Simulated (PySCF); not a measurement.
CH4S. Atoms are numbered in the order given.

```xyz
6

C      0.0201     1.1476     0.0000
S     -0.0868    -0.6581     0.0000
H      0.5224     1.5158     0.8939
H     -1.0060     1.5162     0.0000
H      0.5224     1.5158    -0.8939
H      1.2289    -0.9035     0.0000
```

The structure is a stationary point at ωB97X-D3(BJ)/def2-TZVP.

Computed with M06-2X/def2-TZVPD (PySCF).

Mulliken values depend strongly on the basis, most of all with diffuse functions as here. ESP charges are fitted to the potential on shells at 1.4 to 2.0 van der Waals radii. Atomic charges (e):

| atom | meta-Löwdin | ESP fit | IAO | Mulliken |
|---|---|---|---|---|
| C1 | -0.40 | -0.41 | … | -0.68 |
| S2 | -0.07 | -0.28 | … | -0.24 |
| H3 | 0.13 | 0.14 | … | 0.27 |
| H4 | 0.14 | 0.21 | … | 0.24 |
| H5 | 0.13 | 0.14 | … | 0.27 |
| H6 | 0.08 | 0.19 | … | 0.14 |

Fill in the missing entries. (An estimate is asked for; the answer gives what the named calculation found.)


- C1, IAO: -0.51
- S2, IAO: -0.06
- H3, IAO: 0.16
- H4, IAO: 0.17
- H5, IAO: 0.16
- H6, IAO: 0.08
